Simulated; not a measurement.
**B₂I: from a trial structure to a relaxed crystal**

Method: DFT PBE, scalar-relativistic, plane waves, PAW. Cutoff 420 eV, Γ-centred k mesh, Gaussian smearing, no spin polarisation in the final step.

The start puts B₂I on the sites of a reported Li2Pt cell (P6/mmm, No. 191), with I in place of Pt, B in place of Li, at a guessed volume.

```yaml
crystal:
  lattice:
    - [4.66992, 0.00000, 0.00000]
    - [-2.33496, 4.04427, 0.00000]
    - [0.00000, 0.00000, 2.96862]
  atoms:
    - { symbol: B, position: [0.33333, 0.66667, 0.50000] }
    - { symbol: B, position: [0.66667, 0.33333, 0.50000] }
    - { symbol: I, position: [0.00000, 0.00000, 0.00000] }
```

Cell and atoms relax at zero pressure; the relaxation can't lower the symmetry of the start. After a coarse first stage the cell is made exact in the group found at 0.06 Å.

The zero of energy is the elements' standard structures at the same level; no fitted shifts are applied.

Question: What does it relax into?

Answer: It keeps P6/mmm (No. 191), but not the shape of the type it started on. Conventional cell: a = 3.078 Å, c = 8.527 Å. Around B lie 3 B at 1.78 Å; I is coordinated by 6 I at 3.08 Å.

Space group P6/mmm (No. 191). a = 3.078 Å, b = 3.078 Å, c = 8.527 Å, α = 90.00°, β = 90.00°, γ = 120.00°
| atom | site | symmetry | x | y | z |
| --- | --- | --- | --- | --- | --- |
| B | 2d | -6m2 | 0.3333 | 0.6667 | 0.5000 |
| I | 1a | 6/mmm | 0.0000 | 0.0000 | 0.0000 |

Question: What are its volume, energy, density and gap?

Answer: The volume per atom is 23.3 Å³ and the density is 3.5 g/cm³. The energy over the elements is 1.10 eV/atom and the gap on the 18×18×6 mesh is 0 eV (a metal).

The final run used a 18×18×6 mesh on its 3-atom cell and 0.10 eV smearing. The k mesh leaves about 4 meV/atom of noise in metals. No dispersion correction is applied, so the spacing between layers, chains or molecules is poorly fixed, and with it the volume and density. Spin–orbit coupling is left out. A structure relaxed within its symmetry needn't be a true minimum.

Cost: 4 runs of about 6 core-minutes in all, on Intel Xeon Platinum 8259CL (Skylake/Cascade Lake) (shared hosts).